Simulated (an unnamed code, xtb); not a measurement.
System: CHO (charge 0, doublet). It need not be the lowest isomer of its formula. 
Coordinates optimised at B3LYP-D3(BJ)/def2-TZVP (unnamed code):
SMILES: [CH-]=[O+]
```xyz
3

C     -0.0184    -0.0146    -0.5854
O      0.1390     0.0411     0.5745
H     -1.0012    -0.2411    -1.0837
```
Charge 0, spin multiplicity 2.

Harmonic wavenumbers from GFN2-xTB (xtb, at its own minimum), cm⁻¹: 1045, 1947, 2755.

Q: Give the harmonic wavenumbers at B3LYP-D3(BJ)/def2-TZVP (unnamed code, finite differences of forces, unscaled).

A: 1108, 1935, 2643 cm⁻¹. Zero-point energy 8.1 kcal/mol.

Q: From these and the geometry, give the ideal-gas thermochemistry at 298.15 K and 1 atm (rigid rotor, harmonic oscillator).

A: Point group Cs, rotational symmetry number 1. Rotational constants 718, 45.07, 42.41 GHz. S(trans) 36.03, S(rot) 16.11, S(vib) 0.06, S(elec, spin only) 1.38, S 53.6 cal/(mol K). H(298) - H(0) 2.39 kcal/mol; G - E(el) -5.5 kcal/mol.
